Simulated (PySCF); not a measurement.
# CCSD(T)/6-311G(d,p) run of SiO2 (silicon dioxide molecule)

What is the vertical ionisation energy of SiO2 (silicon dioxide molecule) at CCSD(T)/6-311G**? 

The calculation is run with PySCF 2.14.0.

## 1. Starting point

SiO2: 3 atoms, total charge 0, spin state singlet. As SMILES, `O=[Si]=O`. The shape is that of a PBE0-D4/def2-TZVP optimisation.

Bond lengths: O1–Si2 1.506 Å, Si2–O3 1.506 Å. Angles: O1–Si2–O3 180.0°.

## 2. The energy at CCSD(T)/6-311G(d,p)

Contents of start.xyz:

```xyz
3
O2Si
O      0.697730     1.229600     0.518760
Si    -0.000010     0.000000     0.000000
O     -0.697730    -1.229610    -0.518760
```

Contents of job.py:

```python
from pyscf import gto, cc

mol = gto.Mole()
mol.atom = 'start.xyz'
mol.basis = '6-311g**'
mol.verbose = 3
mol.max_memory = 1860
mol.build()

mf = mol.RHF()
mf.conv_tol = 1e-10
mf.kernel()
if not mf.converged:
    mf = mf.newton().run(mf.mo_coeff, mf.mo_occ)

mycc = cc.CCSD(mf, frozen=7)
mycc.kernel()
e_t = mycc.ccsd_t()
e_tot = mycc.e_tot + e_t
print('Final energy', e_tot)
```

On the command line:

```sh
$ OMP_NUM_THREADS=1 python job.py
```

What it wrote:

```text
converged SCF energy = -438.676141821336
E(CCSD) = -439.1634276298763  E_corr = -0.4872858085406204
CCSD(T) correction = -0.0223239431348934
Final energy -439.18575157301115
```

Run time: 4.8 s. Hardware: 1 thread of Arm Neoverse V2, shared host; peak memory 0.19 GiB.

## 3. The doublet cation, same level

Contents of input.py:

```python
from pyscf import gto, scf, cc

mol = gto.M(
    atom='''
O    0.697730   1.229600   0.518760
Si  -0.000010   0.000000   0.000000
O   -0.697730  -1.229610  -0.518760
''',
    spin=1,
    max_memory=1860,
    charge=1,
    verbose=4,
    basis='6-311g**',
)

calc0 = scf.UHF(mol)
calc0.conv_tol = 1e-10
calc0.kernel()
if not calc0.converged:
    calc0 = calc0.newton().run(calc0.mo_coeff, calc0.mo_occ)

mycc = cc.CCSD(calc0, frozen=7)
mycc.kernel()
e_t = mycc.ccsd_t()
etot = mycc.e_tot + e_t
print('E = %.10f Eh' % etot)
```

On the command line:

```sh
$ OMP_NUM_THREADS=1 python input.py
```

What it wrote:

```text
PySCF version 2.14.0

[INPUT] num. atoms = 3
[INPUT] num. electrons = 29
[INPUT] charge = 1
[INPUT] spin (= nelec alpha-beta = 2S) = 1
[INPUT] symmetry False subgroup None
[INPUT] Mole.unit = angstrom
[INPUT] Symbol           X                Y                Z      unit          X                Y                Z       unit  Magmom
[INPUT]  1 O      0.697730000000   1.229600000000   0.518760000000 AA    1.318518608893   2.323607242765   0.980314324379 Bohr   0.0
[INPUT]  2 Si    -0.000010000000   0.000000000000   0.000000000000 AA   -0.000018897261   0.000000000000   0.000000000000 Bohr   0.0
[INPUT]  3 O     -0.697730000000  -1.229610000000  -0.518760000000 AA   -1.318518608893  -2.323626140026  -0.980314324379 Bohr   0.0

nuclear repulsion = 89.9564389905779
number of shells = 28
number of NR pGTOs = 107
number of NR cGTOs = 62
basis = 6-311g**
ecp = {}

[... 19 lines left out ...]
WARN: beta  nocc = 14  HOMO -0.502615521286462 >= LUMO -0.502615521284379
[... 58 lines left out ...]
converged SCF energy = -438.264983973024  <S^2> = 1.1032399  2S+1 = 2.3265768
[... 12 lines left out ...]
Init t2, MP2 energy = -0.416656849410608
[... 17 lines left out ...]
UCCSD converged
[... 2 lines left out ...]
E = -438.7390983140 Eh
```

It took 17 s on 1 thread of Arm Neoverse V2, shared host; peak memory 0.49 GiB.

## 4. What came out

At CCSD(T)/6-311G**, 7 core orbitals frozen:

| quantity | value |
| --- | --- |
| singlet SiO2: total energy | -439.18575 Eh |
| singlet SiO2: dipole moment (Hartree–Fock density) | 0.00 D |
| singlet SiO2: HOMO energy (Hartree–Fock orbitals) | -13.69 eV |
| singlet SiO2: LUMO energy (Hartree–Fock orbitals) | 0.31 eV |
| singlet SiO2: HOMO–LUMO gap (Hartree–Fock orbitals) | 14.00 eV |
| singlet SiO2: correlation energy (7 core orbitals frozen) | -509.6 mEh |
| singlet SiO2: (T) correction | -22.32 mEh |
| singlet SiO2: T1 diagnostic | 0.027 |
| doublet cation: total energy | -438.73910 Eh |
| doublet cation: HOMO energy (Hartree–Fock orbitals) (highest over α and β) | -18.63 eV |
| doublet cation: LUMO energy (Hartree–Fock orbitals) (lowest over α and β) | -9.00 eV |
| doublet cation: correlation energy (7 core orbitals frozen) | -474.1 mEh |
| doublet cation: (T) correction | -20.84 mEh |
| doublet cation: ⟨S²⟩ of the reference determinant | 1.103 |
| doublet cation: T1 diagnostic | 0.060 |
| vertical ionisation energy (to the doublet cation) | 12.154 eV |

In words: Removing an electron at fixed nuclei costs 12.15 eV (280 kcal/mol). The T1 diagnostic (singlet SiO2) of 0.027 is above the customary mark for such species, so a single reference may not serve. Mulliken charges (singlet SiO2) of the mean-field density run from -0.73 on O1 to +1.45 on Si2; they depend strongly on the basis. The triples (singlet SiO2) make up 4.4 % of the correlation energy. ⟨S²⟩ (doublet cation) is 1.10 where a pure doublet has 0.75: the reference is spin-contaminated. The T1 diagnostic (doublet cation) of 0.060 is above the customary mark for such species, so a single reference may not serve.
